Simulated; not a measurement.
Input:

Input:
```yaml
crystal:
  periodic: [false, false, false]
  atoms:
    - {symbol: C, position_ang: [0.70608287, 1.81779410, -0.00394322]}
    - {symbol: C, position_ang: [0.71974289, 0.29419207, -0.00149140]}
    - {symbol: C, position_ang: [-0.69131535, -0.28890921, -0.00334434]}
    - {symbol: C, position_ang: [-0.67739500, -1.81259285, -0.00513362]}
    - {symbol: H, position_ang: [1.72026224, 2.21087178, 0.00192246]}
    - {symbol: H, position_ang: [-1.69155011, -2.20568176, -0.00143811]}
    - {symbol: H, position_ang: [0.18624970, 2.19617963, 0.87384711]}
    - {symbol: H, position_ang: [0.19760069, 2.19338256, -0.88952844]}
    - {symbol: H, position_ang: [-0.15961810, -2.19019258, 0.87415053]}
    - {symbol: H, position_ang: [-0.16675888, -2.18854761, -0.88920100]}
    - {symbol: H, position_ang: [1.25856194, -0.06519258, -0.88134328]}
    - {symbol: H, position_ang: [1.25463172, -0.06258159, 0.88188047]}
    - {symbol: H, position_ang: [-1.22770203, 0.07014407, -0.88491468]}
    - {symbol: H, position_ang: [-1.22855430, 0.06810893, 0.87849276]}
basis:
  gaussian:
    orbitals: def2-TZVP
hamiltonian:
  xc: b3lyp
  dispersion: d3bj
relax: {f_tol: 0.002, max_steps: 150}
```

Problem. Predict the final energy.

Solution. -158.53506 Eh (B3LYP-D3(BJ)/def2-TZVP). The basis has 184 functions. The run takes about 60 core-seconds (a rough figure).
